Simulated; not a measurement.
Results of RPBE (PAW) for rock-salt MgSe.

Numerical settings: plane-wave cutoff 520 eV, 10×10×10 k mesh, Fermi–Dirac smearing 0.01 eV, scalar-relativistic PAW data made under PBE.

Cell (relaxed at this level):

```cif
data_MgSe
_chemical_formula_sum 'Mg1 Se1'
_space_group_name_H-M_alt 'P 1'
_space_group_IT_number 1
_cell_length_a 3.93361
_cell_length_b 3.93361
_cell_length_c 3.93361
_cell_angle_alpha 60.000
_cell_angle_beta 60.000
_cell_angle_gamma 60.000
loop_
_space_group_symop_operation_xyz
  'x, y, z'
loop_
_atom_site_label
_atom_site_type_symbol
_atom_site_fract_x
_atom_site_fract_y
_atom_site_fract_z
_atom_site_occupancy
Mg1 Mg 0.00000 0.00000 0.00000 1
Se1 Se 0.50000 0.50000 0.50000 1
```

### Question
Give the computed pressure derivative B′ of the bulk modulus, smallest direct gap on the k points sampled and band gap.

### Answer

pressure derivative B′ of the bulk modulus: 4.1
smallest direct gap on the k points sampled: 2.37 eV
band gap: 1.86 eV (indirect)

Spin–orbit coupling is not included.

The computed numbers hold no vibrational or temperature effects.
